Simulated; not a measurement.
C5H8 can be A, `C#CC(C)C`, or B, `CC#CCC`.

Program: an electronic-structure code. Geometries: PBE0-D4/def2-TZVP. ΔE: electronic, gas phase. CBS: MP2 limit from def2 TZ/QZ plus the TZ coupled-cluster correction, frozen cores. Functionals use def2-TZVPP. B3LYP here is the variant with VWN-RPA as its local correlation; programs differ in this.

A:

```xyz
13

C    -2.407   -0.196    0.684
C    -1.244    0.045    0.505
C     0.168    0.320    0.268
C     1.018   -0.919    0.551
C     0.391    0.840   -1.151
H    -3.437   -0.407    0.847
H     0.467    1.107    0.971
H     2.077   -0.688    0.411
H     0.750   -1.729   -0.131
H     0.872   -1.273    1.572
H    -0.202    1.736   -1.341
H     0.104    0.083   -1.884
H     1.445    1.082   -1.302
```

B:

```xyz
13

C    -0.1549   -2.2103    1.6104
C    -0.3081   -1.0426    0.7626
C    -0.4407   -0.0754    0.0605
C    -0.5713    1.0970   -0.7910
C     0.7750    1.6703   -1.2253
H    -0.5294   -2.0166    2.6188
H     0.8958   -2.4998    1.6941
H    -0.7055   -3.0642    1.2074
H    -1.1634    0.8343   -1.6742
H    -1.1452    1.8637   -0.2592
H     1.3673    1.9674   -0.3581
H     1.3488    0.9295   -1.7850
H     0.6317    2.5467   -1.8610
```

Problem. Which is lower in electronic energy at CCSD(T)/CBS, and by how much? (An estimate is asked.)

Solution. Computed: B, by 13.0 kJ/mol.

Problem. Give E(B) − E(A) in kJ/mol with B3LYP, B2PLYP, HF/def2-TZVPP, r2SCAN-D4, CCSD(T)/def2-SVP, MP2/def2-TZVPP, LDA (SPW92). (Estimate.)

Solution. Computed: B3LYP -26.2, B2PLYP -20.4, HF/def2-TZVPP -22.8, r2SCAN-D4 -21.4, CCSD(T)/def2-SVP -15.1, MP2/def2-TZVPP -12.9, LDA (SPW92) -24.4. None reverses the order clearly.

Problem. Does the order hold for the free energy at 298.15 K (harmonic terms from PBE0-D4)? (Best estimate.)

Solution. The calculation gave: Yes: G(B) − G(A) = -18.4 kJ/mol. Modes under 60 cm⁻¹, often nearly free rotors, make the harmonic entropy too high.

Largest T1 diagnostic: 0.010.

Leaving LDA and LC-ωPBE aside and taking each functional with its dispersion term where it has one, the values, not all of them listed here, spread over 7.6 kJ/mol, from PBE-D4 to ωB97M-V. The D4 term adds +4.7 kJ/mol with B3LYP and +2.5 kJ/mol with PBE0; it sums over pairs of atoms, weighted by their polarisabilities, and B3LYP, whose exchange is more repulsive, gets the larger term.

Wall-clock times of runs on species here (13 atoms): LC-wPBE/def2-TZVPP single point (2 runs), 2.1 to 2.5 s each; PBE0-D4/def2-TZVPP single point (2 runs), 2.1 to 2.8 s each; CCSD(T)/def2-SVP single point (2 runs), 4.6 to 6 s each; B97M-V/def2-TZVPP single point (2 runs), 5.5 to 9 s each; PBE0-D4/def2-TZVP relaxation (2 runs), 17 to 20 s each; PBE0-D4/def2-TZVP vibrational analysis (2 runs), 2.7 min each. They ran on 4 threads of Arm Neoverse V1 or Intel Xeon Platinum 8488C. The hosts were shared, and the program was a development build.
